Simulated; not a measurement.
Born–Oppenheimer molecular dynamics of BH$_{3}$O (5 atoms, charge 0, multiplicity 1). It starts at the highest image of a converged band. Of that band: The profile has 2 maxima (images 2, 7) with wells between them (image 3): this band takes more than one step, which may be the mechanism or a detour left from its start path. Neighbouring images differ by up to 2.2 eV, so the band resolves the path poorly. A vibrational analysis at the climbing image gives one clearly imaginary mode, 1187i cm⁻¹: a first-order saddle point.

Computed with an electronic-structure code, RKS r2SCAN-D4/def2-mTZVP.

```yaml
ensemble: NVE (velocity Verlet)
time_step: 0.5 fs
steps_asked: 200
starting_velocities_drawn_for: 100 K
seed: 10676
```

Frames 2.5 fs apart, positions in Å, forces in eV/Å.

Velocities at 45.0 fs (Å/ps):

```
B 4.64 2.04 0.39
H -21.63 21.08 5.82
O -0.62 -4.16 -0.82
H 14.39 30.02 7.90
H -32.73 -6.91 -4.79
```

```xyz
5
Properties=species:S:1:pos:R:3:forces:R:3 time_fs=45.0 energy_less_start_eV=-0.161 T=516
B -0.374 0.157 0.181 0.33 0.00 -0.13
H 1.754 0.141 1.255 -0.92 -0.18 -0.46
O 1.298 -0.131 0.424 0.12 0.26 0.93
H 1.984 -0.149 -0.253 0.36 -0.08 -0.79
H -0.318 -0.028 -1.062 0.11 0.00 0.45
5
Properties=species:S:1:pos:R:3:forces:R:3 time_fs=47.5 energy_less_start_eV=-0.190 T=589
B -0.361 0.162 0.182 0.23 -0.04 -0.09
H 1.674 0.189 1.256 -0.52 -0.03 -0.01
O 1.297 -0.141 0.423 0.41 0.17 -0.50
H 2.025 -0.076 -0.250 -0.42 -0.13 0.08
H -0.394 -0.045 -1.059 0.31 0.03 0.51
5
Properties=species:S:1:pos:R:3:forces:R:3 time_fs=50.0 energy_less_start_eV=-0.197 T=609
B -0.348 0.167 0.182 0.17 -0.03 0.26
H 1.563 0.235 1.258 -0.03 0.21 0.43
O 1.297 -0.150 0.421 0.17 0.03 -1.39
H 2.044 -0.012 -0.246 -0.70 -0.20 0.55
H -0.452 -0.060 -1.028 0.39 -0.01 0.15
5
Properties=species:S:1:pos:R:3:forces:R:3 time_fs=52.5 energy_less_start_eV=-0.191 T=592
B -0.333 0.172 0.184 0.00 0.06 0.65
H 1.447 0.289 1.276 0.01 -0.28 -0.62
O 1.298 -0.159 0.414 -0.47 0.31 0.45
H 2.027 0.042 -0.214 0.10 0.01 -0.11
H -0.488 -0.077 -0.988 0.36 -0.10 -0.37
5
Properties=species:S:1:pos:R:3:forces:R:3 time_fs=55.0 energy_less_start_eV=-0.149 T=484
B -0.319 0.177 0.189 -0.18 0.04 0.51
H 1.333 0.329 1.264 0.26 -0.36 -0.63
O 1.297 -0.167 0.409 -0.88 0.21 1.08
H 2.014 0.096 -0.188 0.51 0.19 -0.52
H -0.502 -0.099 -0.969 0.28 -0.09 -0.44
5
Properties=species:S:1:pos:R:3:forces:R:3 time_fs=57.5 energy_less_start_eV=-0.110 T=385
B -0.305 0.182 0.197 -0.37 -0.17 -0.21
H 1.235 0.352 1.220 0.48 0.22 0.49
O 1.293 -0.174 0.406 0.12 0.08 -0.46
H 2.024 0.159 -0.187 -0.42 -0.20 0.18
H -0.499 -0.125 -0.972 0.20 0.07 0.00
5
Properties=species:S:1:pos:R:3:forces:R:3 time_fs=60.0 energy_less_start_eV=-0.050 T=229
B -0.293 0.186 0.203 -0.53 -0.31 -0.76
H 1.164 0.383 1.199 0.48 0.06 0.43
O 1.289 -0.181 0.403 0.64 0.48 -0.26
H 2.013 0.210 -0.178 -0.69 -0.43 0.26
H -0.485 -0.148 -0.977 0.10 0.20 0.33
5
Properties=species:S:1:pos:R:3:forces:R:3 time_fs=62.5 energy_less_start_eV=-0.015 T=140
B -0.285 0.189 0.206 -0.55 -0.23 -0.70
H 1.122 0.416 1.200 0.38 -0.53 -0.23
O 1.288 -0.186 0.399 0.05 0.59 1.27
H 1.966 0.239 -0.158 0.16 -0.02 -0.55
H -0.465 -0.159 -0.963 -0.04 0.19 0.21
5
Properties=species:S:1:pos:R:3:forces:R:3 time_fs=65.0 energy_less_start_eV=0.002 T=95
B -0.279 0.190 0.204 -0.53 -0.10 -0.26
H 1.103 0.420 1.192 0.35 -0.46 -0.08
O 1.287 -0.189 0.400 -0.03 0.40 1.32
H 1.926 0.266 -0.169 0.40 0.09 -0.72
H -0.447 -0.159 -0.939 -0.18 0.07 -0.25
5
Properties=species:S:1:pos:R:3:forces:R:3 time_fs=67.5 energy_less_start_eV=0.000 T=101
B -0.277 0.191 0.202 -0.58 -0.10 0.02
H 1.105 0.400 1.181 0.42 0.11 0.55
O 1.286 -0.190 0.404 0.74 0.51 -0.29
H 1.904 0.293 -0.216 -0.37 -0.51 0.26
H -0.440 -0.155 -0.929 -0.21 -0.01 -0.53
5
Properties=species:S:1:pos:R:3:forces:R:3 time_fs=70.0 energy_less_start_eV=-0.026 T=167
B -0.277 0.191 0.199 -0.65 -0.18 -0.09
H 1.132 0.384 1.199 0.50 0.18 0.39
O 1.287 -0.189 0.408 0.50 0.42 -0.55
H 1.865 0.294 -0.251 -0.28 -0.47 0.50
H -0.444 -0.151 -0.948 -0.07 0.05 -0.25
5
Properties=species:S:1:pos:R:3:forces:R:3 time_fs=72.5 energy_less_start_eV=-0.052 T=233
B -0.282 0.190 0.196 -0.74 -0.23 -0.27
H 1.189 0.375 1.237 0.50 -0.27 -0.51
O 1.290 -0.187 0.411 -0.52 0.11 0.89
H 1.813 0.271 -0.263 0.62 0.25 -0.31
H -0.453 -0.144 -0.981 0.14 0.13 0.20
```

Of the whole run (100 fs, mean temperature of the second half 375 K): The conserved energy stayed within 0.084 meV per atom of its start (net change 0.024 meV per atom), so the integration is sound. The kinetic energy rose, since the run started high on the potential surface and went downhill. A run of 0.1 ps of so small a system gives no equilibrium averages. The orbitals stay closed-shell, which can raise the energy where a bond breaks towards radicals; this wasn't checked here.

Time of the run: 4.3 min on 1 thread of Arm Neoverse V1 (shared host), peak memory 0.095 GiB.
